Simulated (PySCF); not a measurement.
# BH3O (SMILES BO): QCISD(T)/STO-6G

Aim: the energy change on altering one bond length of BH3O at QCISD(T)/STO-6G, from 2 runs. 

The results are computed with PySCF 2.14.0.

8 further runs of the same task are left out: 8 set aside as unsound or not needed.

### 1 The structure to begin with

BH3O: 5 atoms, total charge 0, spin state singlet. As SMILES, `BO`. Geometry: relaxed at PBE0-D4/def2-TZVP.

Bond lengths: B1–O2 1.348 Å, B1–H3 1.196 Å, B1–H4 1.202 Å, O2–H5 0.961 Å. Angles: B1–O2–H5 113.5°, O2–B1–H3 116.8°, O2–B1–H4 120.7°, H3–B1–H4 122.5°.

### 2 A single-point energy at QCISD(T)/STO-6G

input.xyz reads:

```xyz
5

B     -0.226600    -0.352800     0.074700
O      0.413500     0.801800     0.345900
H     -0.820300    -0.865500     0.977800
H     -0.190600    -0.828900    -1.028100
H      0.874000     1.171800    -0.411700
```

input.py reads:

```python
# BO
from pyscf import gto, cc

mol = gto.M(
    atom='input.xyz',
    max_memory=1860,
    spin=0,
    basis='sto-6g',
    verbose=4,
)

myscf = mol.RHF()
myscf.conv_tol = 1e-10
myscf.kernel()
if not myscf.converged:
    myscf = myscf.newton().run(myscf.mo_coeff, myscf.mo_occ)

mycc = cc.QCISD(myscf, frozen=2)
mycc.kernel()
e_t = mycc.qcisd_t()
e_final = mycc.e_tot + e_t
print('Final energy', e_final)
```

Started as:

```sh
$ OMP_NUM_THREADS=1 python input.py
```

Standard output:

```text
PySCF version 2.14.0

[INPUT] num. atoms = 5
[INPUT] num. electrons = 16
[INPUT] charge = 0
[INPUT] spin (= nelec alpha-beta = 2S) = 0
[INPUT] symmetry False subgroup None
[INPUT] Mole.unit = angstrom
[INPUT] Symbol           X                Y                Z      unit          X                Y                Z       unit  Magmom
[INPUT]  1 B     -0.226600000000  -0.352800000000   0.074700000000 AA   -0.428211939826  -0.666695376747   0.141162541505 Bohr   0.0
[INPUT]  2 O      0.413500000000   0.801800000000   0.345900000000 AA    0.781401752508   1.515182406676   0.653656266487 Bohr   0.0
[INPUT]  3 H     -0.820300000000  -0.865500000000   0.977800000000 AA   -1.550142339981  -1.635557960811   1.847774204600 Bohr   0.0
[INPUT]  4 H     -0.190600000000  -0.828900000000  -1.028100000000 AA   -0.360181799342  -1.566393984652  -1.942827428665 Bohr   0.0
[INPUT]  5 H      0.874000000000   1.171800000000  -0.411700000000 AA    1.651620632870   2.214381072765  -0.778000245483 Bohr   0.0

nuclear repulsion = 30.4046879689809
number of shells = 9
number of NR pGTOs = 78
number of NR cGTOs = 13
basis = sto-6g
ecp = {}

******** <class 'pyscf.scf.hf.RHF'> ********
method = RHF
initial guess = minao
damping factor = 0
level_shift factor = 0
DIIS = <class 'pyscf.scf.diis.CDIIS'>
diis_start_cycle = 1
diis_space = 8
diis_damp = 0
SCF conv_tol = 1e-10
SCF conv_tol_grad = None
SCF max_cycles = 50
direct_scf = True
direct_scf_tol = 1e-13
Set gradient conv threshold to 1e-05
Initial guess from minao.
init E= -100.971970113008
  HOMO = -0.308144186371309  LUMO = 0.18188419647162  gap/eV = 13.33435
cycle= 1 E= -100.892778621149  delta_E= 0.0792  |g|= 0.401  |ddm|= 2.35
  HOMO = -0.336305833134895  LUMO = 0.293466094274589  gap/eV = 17.13697
cycle= 2 E= -100.945840415831  delta_E= -0.0531  |g|= 0.147  |ddm|= 0.66
  HOMO = -0.396281875300659  LUMO = 0.301031757900943  gap/eV = 18.97487
cycle= 3 E= -100.952280328034  delta_E= -0.00644  |g|= 0.0233  |ddm|= 0.182
  HOMO = -0.399207052154442  LUMO = 0.299700364013844  gap/eV = 19.01824
cycle= 4 E= -100.952546381772  delta_E= -0.000266  |g|= 0.00105  |ddm|= 0.0483
  HOMO = -0.398920964088801  LUMO = 0.299932502363701  gap/eV = 19.01677
cycle= 5 E= -100.952546985042  delta_E= -6.03e-07  |g|= 0.000278  |ddm|= 0.00198
  HOMO = -0.398968987020073  LUMO = 0.299856109949138  gap/eV = 19.01600
cycle= 6 E= -100.952547025902  delta_E= -4.09e-08  |g|= 5.46e-05  |ddm|= 0.00053
  HOMO = -0.398961193598777  LUMO = 0.299861536990888  gap/eV = 19.01594
cycle= 7 E= -100.952547028289  delta_E= -2.39e-09  |g|= 1.32e-05  |ddm|= 0.000136
  HOMO = -0.398959644137577  LUMO = 0.299859874371194  gap/eV = 19.01585
cycle= 8 E= -100.95254702845  delta_E= -1.6e-10  |g|= 1.67e-06  |ddm|= 4.36e-05
  HOMO = -0.398959521832411  LUMO = 0.299860371693833  gap/eV = 19.01586
cycle= 9 E= -100.952547028451  delta_E= -1.62e-12  |g|= 1.46e-07  |ddm|= 4.85e-06
  HOMO = -0.398959518329206  LUMO = 0.299860331797434  gap/eV = 19.01586
Extra cycle  E= -100.952547028452  delta_E= -1.99e-13  |g|= 5.56e-08  |ddm|= 3.05e-07
converged SCF energy = -100.952547028452

******** <class 'pyscf.cc.qcisd.QCISD'> ********
QCISD nocc = 6, nmo = 11
frozen orbitals 2
max_cycle = 50
direct = 0
conv_tol = 1e-07
conv_tol_normt = 1e-05
diis_space = 6
diis_start_cycle = 0
diis_start_energy_diff = 1e+09
Init t2, MP2 energy = -101.036464079913  E_corr(MP2) -0.0839170514619355
Init E_corr(QCISD) = -0.0839170514619368
cycle = 1  E_corr(QCISD) = -0.0969216857437766  dE = -0.0130046343  norm(t1,t2) = 0.0574512
cycle = 2  E_corr(QCISD) = -0.104716820348568  dE = -0.0077951346  norm(t1,t2) = 0.0223297
cycle = 3  E_corr(QCISD) = -0.107873320394729  dE = -0.00315650005  norm(t1,t2) = 0.0126123
cycle = 4  E_corr(QCISD) = -0.109564628778003  dE = -0.00169130838  norm(t1,t2) = 0.00478244
cycle = 5  E_corr(QCISD) = -0.109332551292692  dE = 0.000232077485  norm(t1,t2) = 0.00133651
cycle = 6  E_corr(QCISD) = -0.109342299922851  dE = -9.74863016e-06  norm(t1,t2) = 0.000168713
cycle = 7  E_corr(QCISD) = -0.109339619269534  dE = 2.68065332e-06  norm(t1,t2) = 5.37238e-05
cycle = 8  E_corr(QCISD) = -0.10933918525028  dE = 4.34019255e-07  norm(t1,t2) = 1.5339e-05
cycle = 9  E_corr(QCISD) = -0.109338791619426  dE = 3.93630854e-07  norm(t1,t2) = 4.98777e-06
cycle = 10  E_corr(QCISD) = -0.10933888609658  dE = -9.44771543e-08  norm(t1,t2) = 1.02298e-06
QCISD converged
E(QCISD) = -101.0618859145481  E_corr = -0.10933888609658
QCISD(T) correction = -0.00215168929646848
Final energy -101.0640376038446
```

Run time: 0.88 s. Hardware: 1 thread of Arm Neoverse V1, shared host; peak memory 0.12 GiB.

### 3 The distorted shape at the same level

geometry.xyz reads:

```xyz
5

B     -0.269800     0.218525     1.398071
O      0.370300     1.373125     1.669271
H     -0.863500    -0.294175     2.301171
H     -0.190600    -0.828900    -1.028100
H      0.830800     1.743125     0.911671
```

job.py reads:

```python
from pyscf import gto, scf, cc

system = gto.M(
    atom='geometry.xyz',
    basis='sto-6g',
    verbose=3,
    charge=0,
    max_memory=1860,
)

mf = scf.RHF(system)
mf.conv_tol = 1e-10
mf.kernel()
if not mf.converged:
    mf = mf.newton().run(mf.mo_coeff, mf.mo_occ)

mycc = cc.QCISD(mf, frozen=2)
mycc.kernel()
e_t = mycc.qcisd_t()
e_final = mycc.e_tot + e_t
print('E(%s) = %.9f' % ('QCISD(T)', e_final))
```

Started as:

```sh
$ OMP_NUM_THREADS=1 python job.py
```

Standard output:

```text
converged SCF energy = -100.635557147244
E(QCISD) = -100.8657162992965  E_corr = -0.2301591520528159
QCISD(T) correction = -0.00746315435144384
E(QCISD(T)) = -100.873179454
```

Wall time 0.8 s (1 thread of Arm Neoverse V1, shared host); peak memory 0.1 GiB.

### 4 Summary of results

Level: QCISD(T)/STO-6G, 2 core orbitals frozen.

| quantity | value |
| --- | --- |
| first shape: total energy | -101.06404 Eh |
| first shape: dipole moment (Hartree–Fock density) | 1.54 D |
| first shape: HOMO energy (Hartree–Fock orbitals) | -10.86 eV |
| first shape: LUMO energy (Hartree–Fock orbitals) | 8.16 eV |
| first shape: HOMO–LUMO gap (Hartree–Fock orbitals) | 19.02 eV |
| first shape: correlation energy (2 core orbitals frozen) | -111.5 mEh |
| first shape: (T) correction | -2.15 mEh |
| first shape: T1 diagnostic | 0.024 |
| distorted shape: total energy | -100.87318 Eh |
| distorted shape: dipole moment (Hartree–Fock density) | 1.78 D |
| distorted shape: HOMO energy (Hartree–Fock orbitals) | -5.01 eV |
| distorted shape: LUMO energy (Hartree–Fock orbitals) | 3.93 eV |
| distorted shape: HOMO–LUMO gap (Hartree–Fock orbitals) | 8.94 eV |
| distorted shape: correlation energy (2 core orbitals frozen) | -237.6 mEh |
| distorted shape: (T) correction | -7.46 mEh |
| distorted shape: T1 diagnostic | 0.040 |
| energy change with the B1–H4 bond stretched from 1.202 to 2.644 Å | 5.194 eV |

**Reading.** With the B1–H4 bond stretched from 1.202 to 2.644 Å the energy rises by 5.19 eV (501 kJ/mol). The first shape isn't relaxed at this level, so the change isn't measured from a minimum. The minimal basis adds a large error of its own. The T1 diagnostic (first shape) of 0.024 is above the customary mark for such species, so a single reference may not serve. Mulliken charges (first shape) of the mean-field density run from -0.37 on O2 to +0.31 on B1. The triples (first shape) make up 1.9 % of the correlation energy. The T1 diagnostic (distorted shape) of 0.040 is above the customary mark for such species, so a single reference may not serve. Mulliken charges (distorted shape) of the mean-field density run from -0.36 on O2 to +0.36 on B1.
